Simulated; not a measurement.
The structure below was handed to an optimiser as a first guess. [hydrogen cyanide]+ (intended: bonds C1–N2, C1–H3), every atom displaced at random, sigma 0.30 A.

```xyz
3

C      0.0483    -0.1861    -0.4953
N      1.2429     0.2421     0.2224
H     -1.2913    -0.0561     0.2729
```
Charge +1, spin multiplicity 2.

Task: Where does a relaxation with PBE/6-31G, unrestricted take it?

Result: After 11 energy evaluations the energy has fallen by 69.3 kcal/mol and the intended bonds are there. Against the start: Newly counted as bonds: C1–H3 (1.55 → 1.10 Å). The end point (Cs): minimum.

Final geometry:
Bonds (Å): C1–N2 1.231, C1–H3 1.103; angles (°): N2–C1–H3 162.4.

Another start of this set ends 23.6 kcal/mol lower at this level (bonds 1 C–N, 1 H–N; C∞v). At the end point <S²> = 0.76. Bonds are judged by distance (1.2 times the sum of covalent radii, 1.32 for bridging hydrogen, 1.5 where pieces are held stiffly; atoms across a flat four-ring of two O, N, S or halogen bridges, and doubly bridged s-block atoms, are not joined).
